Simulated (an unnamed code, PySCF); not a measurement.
Molecule: sulfur dioxide, SO₂ (charge 0, singlet). 
Geometry from a B3LYP-D3(BJ)/def2-TZVP (unnamed code) optimisation:
SMILES: O=[S+][O-]
```xyz
3

S      0.0030    -0.0061     0.3657
O      0.0167     1.2445    -0.3451
O     -0.0228    -1.2322    -0.3863
```
Charge 0, spin multiplicity 1.

Property: atomisation energy (electronic, to ground-state atoms), in kcal/mol. Correlated levels leave the core frozen unless marked. UHF or UKS for open shells. Spin-orbit coupling is left out. Non-relativistic. The coupled-cluster limit lacks core correlation, which all-electron functionals hold. Basis-set limits of correlation are two-point, X^-3; Hartree-Fock from the larger set. The program attaches cautions to a run behind HF/STO-3G: large difference.

```tsv
level	program	atomisation energy (kcal/mol)	minus last row
HF/STO-3G	unnamed code	-82.2	-340.3
revPBE-D3(BJ)/def2-TZVPD	unnamed code + dftd3	264.5	6.4
BP86-D4/def2-TZVPD	PySCF + dftd4	278.2	20.1
r2SCAN0-D4/def2-TZVPD	unnamed code + dftd4	238.1	-20.0
B2GP-PLYP-D3(BJ)/def2-TZVPD	unnamed code + dftd3	251.4	-6.7
CCSD(T) with core electrons (1s frozen past Ne)/cc-pwCVTZ	unnamed code	244.8	-13.3
CCSD(T)/CBS(aug-cc-pV(T+d)Z,aug-cc-pV(Q+d)Z)	unnamed code	258.1	0.0
```

The Hartree-Fock reference is unstable (checked in the largest basis), which strains HF and MP2.
